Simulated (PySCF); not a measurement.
# Building multiplets from coupling constants

Bonds (- single, = double, # triple, : aromatic): C1-C2 1.520 Å, C2-C3 1.511 Å, C3-F4 1.376 Å. C1 carries H5, H6, H7; C2 carries H8, H9; C3 carries H10, H11.

PySCF 2.14.0 with density-fitted response routines calculation with shielding tensors at B3LYP/pcSseg-2 (GIAO), spin–spin couplings from B3LYP/pcJ-1 (spin–dipole term only in couplings to heteroatoms) and geometry: PBE0-D3(BJ)/def2-SVP; relativity neglected, gas phase, single conformer, averaged over atoms made equivalent by symmetry, fast rotation or ring inversion.

δ = σ(ref) − σ, references computed at the same level: 13C (σref 179.19) and 1H (σref 31.39) vs TMS; CFCl3 for 19F (σref 169.74).

Spectrometer: 800 MHz for 1H. First-order analysis; couplings under 1 Hz (under 4 Hz in carbon signals) are ignored, and nearly equal couplings are merged; the smaller ones broaden or split the lines further.

Q: What pattern does C3 show in the proton-coupled 13C spectrum?

A: A doublet of triplets of quartets at δ 89.4: 234.5 Hz to F4 (1 × 19F, 1 bond away), 152.1 Hz to H10/H11 (2 × 1H, 1 bond away), 5.6 Hz to H5/H6/H7 (3 × 1H, 3 bonds away). Lines in Hz from the centre (relative intensity): +277.8 (1), +272.1 (3), +266.6 (3), +260.9 (1), +125.7 (2), +120.0 (6), +114.5 (6), +108.8 (2), +43.2 (1), +37.6 (3), +32.0 (3), +26.4 (1), -26.4 (1), -32.0 (3), -37.6 (3), -43.2 (1), -108.8 (2), -114.5 (6), -120.0 (6), -125.7 (2), -260.9 (1), -266.6 (3), -272.1 (3), -277.8 (1). The outer lines are 555.5 Hz apart, the sum of the couplings kept, or 2.761 ppm at this field.

Q: What pattern does H10/H11 show (1H)?

A: A doublet of triplets at δ 4.39: 54.6 Hz to F4 (1 × 19F, 2 bonds away), 6.6 Hz to H8/H9 (2 × 1H, 3 bonds away). Lines in Hz from the centre (relative intensity): +33.9 (1), +27.3 (2), +20.7 (1), -20.7 (1), -27.3 (2), -33.9 (1). The outer lines are 67.8 Hz apart, the sum of the couplings kept, or 0.085 ppm at this field.

Q: What pattern does F4 show (19F)?

A: A triplet of triplets at δ -246.7: 54.6 Hz to H10/H11 (2 × 1H, 2 bonds away), 27.4 Hz to H8/H9 (2 × 1H, 3 bonds away). Lines in Hz from the centre (relative intensity): +82.0 (1), +54.6 (2), +27.4 (2), +27.2 (1), +0.0 (4), -27.2 (1), -27.4 (2), -54.6 (2), -82.0 (1). The outer lines are 164.0 Hz apart, the sum of the couplings kept, or 0.218 ppm at this field.

Q: What pattern does H5/H6/H7 show (1H)?

A: A triplet at δ 1.09: 8.2 Hz to H8/H9 (2 × 1H, 3 bonds away). Lines in Hz from the centre (relative intensity): +8.2 (1), +0.0 (2), -8.2 (1). The outer lines are 16.4 Hz apart, the sum of the couplings kept, or 0.020 ppm at this field.

Unscaled 3J(H,H) at this level run about 10 % above measured values. Across freely rotating sp3–sp3 bonds, 3J(H,H) is taken as (2 J gauche + J anti)/3 from the one conformer, which assumes equal rotamer populations. Only one conformer was computed, so three-bond couplings in flexible chains and rings are approximate.

Wall times with 11 atoms in the input: B3LYP/pcJ-1 indirect spin-spin coupling, 14 s; B3LYP/pcSseg-2 NMR shielding, 22 s. They ran on one thread (processor not recorded). The times give a sense of scale, and aren't a controlled comparison.
